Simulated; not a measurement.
A run for the program: R-BLYP/def2-TZVPPD on H2S (SMILES S) with ghost functions. Files ending in .json are basis or fitting sets from the Basis Set Exchange.

Input:
```yaml
crystal:
  periodic: [false, false, false]
  atoms:
    - {symbol: S, position_ang: [-0.23344105, -0.23086733, -0.08260392]}
    - {symbol: H, position_ang: [0.58208655, 0.81659205, 0.11794158]}
    - {symbol: H, position_ang: [-1.30168883, 0.43315143, 0.38675016]}
basis:
  gaussian:
    orbitals: def2-TZVPPD.json
    ghost_atoms:
      - {symbol: Se, position_ang: [0.18289968, 0.15743121, 3.55738942]}
      - {symbol: H, position_ang: [0.39995312, -0.07242723, 4.99614525]}
      - {symbol: H, position_ang: [0.39339564, -1.26183548, 3.24883068]}
hamiltonian:
  xc: {name: BLYP}
scf: {lower_state_search: off}
```

**Question.** What total energy does the run end on?

**Answer.** -399.4010 hartree.
